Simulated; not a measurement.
Input (FCI/STO-3G):

Input:
```yaml
crystal:
  periodic: [false, false, false]
  atoms:
    - {symbol: N, position_ang: [0.01342490, -0.00536040, -0.32055228]}
    - {symbol: O, position_ang: [1.05220958, 0.29165239, 0.17971679]}
    - {symbol: O, position_ang: [-1.06395637, -0.28696204, 0.10076646]}
basis:
  gaussian:
    orbitals: STO-3G
magnetization: {spin_polarized: true, initial_magnetization: 1}
correlation: {method: fci, electrons: outside_noble_gas}
```

Output:

```
Functional definition: HF
integrals: 0.00 GiB planned
250 factors; integrals over basis functions are off by at most 4.1e-8 eV
mean field: 0.04 GiB planned
mean field evaluation 1: about -5473.7439 eV, gradient 2.4e1 eV
mean field evaluation 2: about -5473.8668 eV, gradient 2.4e1 eV
mean field evaluation 4: about -5476.8387 eV, gradient 1.2e0 eV
mean field evaluation 8: about -5476.8561 eV, gradient 3.1e-2 eV
mean field evaluation 16: about -5476.8561 eV, gradient 3.8e-4 eV
mean field evaluation 32: about -5476.8588 eV, gradient 2.8e-1 eV
mean field evaluation 64: about -5477.2216 eV, gradient 3.2e-1 eV
mean field evaluation 96: about -5477.0869 eV, gradient 1.4e0 eV
mean field evaluation 128: about -5474.9262 eV, gradient 1.3e-2 eV
mean field -5477.22847788 eV, -201.2844339631 hartree, gradient 1.7e-6 eV, S^2 1.196756; 15 other end points of the search recorded, 0 dependent functions left out
mean field evaluation 160: about -5476.8561 eV, gradient 1.7e-5 eV
3 core orbitals not correlated
reference -5476.73415756 eV, -201.2662680264 hartree; 9, 8 occupied and 3, 4 virtual orbitals, 250 factors
configuration interaction: 0.04 GiB planned
state -5482.83220912 eV, -201.4903672880 hartree
Total energy: -5482.83220912 eV, -201.4903672880 hartree
```

It need not be the lowest isomer of its formula.
